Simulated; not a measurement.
Debugging a single point in a Gaussian basis of C₃H₃ClS, SMILES CC(Cl)=C=S (unnamed code through its Python package).

`c3h3cls.xyz`
```text
8

C    -1.00460   -0.28540    0.12450
C     0.28260    0.44520   -0.01150
Cl    0.22560    2.16060    0.10680
C     1.45560   -0.07310   -0.21160
S     3.07150   -0.81500   -0.48900
H    -1.45970   -0.08870    1.10070
H    -0.86170   -1.36760    0.03460
H    -1.70920    0.02410   -0.65440
```

Script `c3h3cls_energy.py`:
```python
import dft as az

c3h3cls = az.Crystal.molecule_from_extxyz("c3h3cls.xyz")

calc = (
    c3h3cls.calculation()
    .basis(gaussian="6-31G*")
    .functional("blyp", dispersion="d4")
)
print(calc.to_yaml())
trace = []
out = calc.session().plan().execute(on_event=trace.append)
r = out.report
for event in trace:
    if event["event"] == "mean_field_evaluation" and event["data"]["evaluation"] <= 25:
        print("pass {evaluation:3d}  E = {energy_ev:.6f} eV  gradient {gradient_ev:.1e}".format(**event["data"]))

print(f"E = {r['free_energy_ev']:.6f} eV = {r['free_energy_ev'] / 27.211386246:.7f} Ha")
print("converged:", r.converged, " doubts:", r["published_state_doubts"] or "none")

state = r["mean_field"]["state"]
print(f"mean field: {state['energy']['hartree']:.7f} Ha, <S^2> = {abs(state['spin_squared']):.4f}, stability: {state.get('stability', {}).get('kind')}")
```

```console
$ python c3h3cls_energy.py
crystal:
  periodic: [false, false, false]
  atoms:
    - { symbol: C, position_ang: [-1.0046, -0.2854, 0.1245] }
    - { symbol: C, position_ang: [0.2826, 0.4452, -0.0115] }
    - { symbol: Cl, position_ang: [0.2256, 2.1606, 0.1068] }
    - { symbol: C, position_ang: [1.4556, -0.0731, -0.2116] }
    - { symbol: S, position_ang: [3.0715, -0.815, -0.489] }
    - { symbol: H, position_ang: [-1.4597, -0.0887, 1.1007] }
    - { symbol: H, position_ang: [-0.8617, -1.3676, 0.0346] }
    - { symbol: H, position_ang: [-1.7092, 0.0241, -0.6544] }
basis:
  gaussian:
    orbitals: "6-31G*"
hamiltonian:
  xc: blyp
  dispersion: d4

pass   1  E = -26505.148619 eV  gradient 5.7e+01
pass   2  E = -26477.751270 eV  gradient 1.1e+02
pass   3  E = -26510.046520 eV  gradient 3.3e+01
pass   4  E = -26512.687689 eV  gradient 1.5e+01
pass   5  E = -26513.019466 eV  gradient 1.2e+01
pass   6  E = -26513.332274 eV  gradient 3.0e+00
pass   7  E = -26513.355939 eV  gradient 6.4e-01
pass   8  E = -26513.356709 eV  gradient 2.4e-01
pass   9  E = -26513.359255 eV  gradient 2.4e-01
pass  10  E = -26513.359472 eV  gradient 4.0e-02
pass  11  E = -26513.295222 eV  gradient 2.7e-01
pass  12  E = -26513.295359 eV  gradient 8.7e-02
pass  13  E = -26513.295382 eV  gradient 8.8e-03
pass  14  E = -26513.295382 eV  gradient 3.2e-03
pass  15  E = -26513.295382 eV  gradient 7.4e-04
pass  16  E = -26513.295382 eV  gradient 7.4e-04
pass  17  E = -26513.295382 eV  gradient 2.6e-04
pass  18  E = -26513.295382 eV  gradient 8.6e-05
pass  19  E = -26513.295382 eV  gradient 2.8e-05
pass  20  E = -26513.295382 eV  gradient 2.8e-05
pass  21  E = -26506.519279 eV  gradient 3.0e+01
pass  22  E = -26508.867763 eV  gradient 2.2e+00
pass  23  E = -26509.961748 eV  gradient 7.3e+00
pass  24  E = -26513.093149 eV  gradient 6.8e+00
E = -26513.730835 eV = -974.3616365 Ha
Traceback (most recent call last):
  File "c3h3cls_energy.py", line 19, in <module>
    print("converged:", r.converged, " doubts:", r["published_state_doubts"] or "none")
                        ^^^^^^^^^^^
AttributeError: 'dict' object has no attribute 'converged'
```

What is wrong, and how is it mended?

The fault: the report is a dict and is read by key. The correction:

```diff
--- before
+++ after
@@ -18,3 +18,3 @@
 print(f"E = {r['free_energy_ev']:.6f} eV = {r['free_energy_ev'] / 27.211386246:.7f} Ha")
-print("converged:", r.converged, " doubts:", r["published_state_doubts"] or "none")
+print("converged:", r["converged"], " doubts:", r["published_state_doubts"] or "none")
```

The mended script runs so:

`python c3h3cls_energy.py` gives:
```text
crystal:
  periodic: [false, false, false]
  atoms:
    - { symbol: C, position_ang: [-1.0046, -0.2854, 0.1245] }
    - { symbol: C, position_ang: [0.2826, 0.4452, -0.0115] }
    - { symbol: Cl, position_ang: [0.2256, 2.1606, 0.1068] }
    - { symbol: C, position_ang: [1.4556, -0.0731, -0.2116] }
    - { symbol: S, position_ang: [3.0715, -0.815, -0.489] }
    - { symbol: H, position_ang: [-1.4597, -0.0887, 1.1007] }
    - { symbol: H, position_ang: [-0.8617, -1.3676, 0.0346] }
    - { symbol: H, position_ang: [-1.7092, 0.0241, -0.6544] }
basis:
  gaussian:
    orbitals: "6-31G*"
hamiltonian:
  xc: blyp
  dispersion: d4

pass   1  E = -26505.148619 eV  gradient 5.7e+01
pass   2  E = -26477.751270 eV  gradient 1.1e+02
pass   3  E = -26510.046520 eV  gradient 3.3e+01
pass   4  E = -26512.687689 eV  gradient 1.5e+01
pass   5  E = -26513.019466 eV  gradient 1.2e+01
pass   6  E = -26513.332274 eV  gradient 3.0e+00
pass   7  E = -26513.355939 eV  gradient 6.4e-01
pass   8  E = -26513.356709 eV  gradient 2.4e-01
pass   9  E = -26513.359255 eV  gradient 2.4e-01
pass  10  E = -26513.359472 eV  gradient 4.0e-02
pass  11  E = -26513.295222 eV  gradient 2.7e-01
pass  12  E = -26513.295359 eV  gradient 8.7e-02
pass  13  E = -26513.295382 eV  gradient 8.8e-03
pass  14  E = -26513.295382 eV  gradient 3.2e-03
pass  15  E = -26513.295382 eV  gradient 7.4e-04
pass  16  E = -26513.295382 eV  gradient 7.4e-04
pass  17  E = -26513.295382 eV  gradient 2.6e-04
pass  18  E = -26513.295382 eV  gradient 8.6e-05
pass  19  E = -26513.295382 eV  gradient 2.8e-05
pass  20  E = -26513.295382 eV  gradient 2.8e-05
pass  21  E = -26506.519279 eV  gradient 3.0e+01
pass  22  E = -26508.867763 eV  gradient 2.2e+00
pass  23  E = -26509.961748 eV  gradient 7.3e+00
pass  24  E = -26513.093149 eV  gradient 6.8e+00
E = -26513.730835 eV = -974.3616365 Ha
converged: True  doubts: none
mean field: -974.3456456 Ha, <S^2> = 0.0000, stability: minimum
```

Caveats:
- Total energies depend on the basis set; only differences at equal settings carry meaning.
- The geometry is a force-field or estimated start, not a minimum of this method, and the basis set is short of its limit.
- Early passes use coarser integrals and grids, so their energies can't be compared with the last.
- The whole script took 2.4 s on 1 thread of AMD EPYC 7B13 (Zen 3) (shared host), peak memory 0.19 GiB.
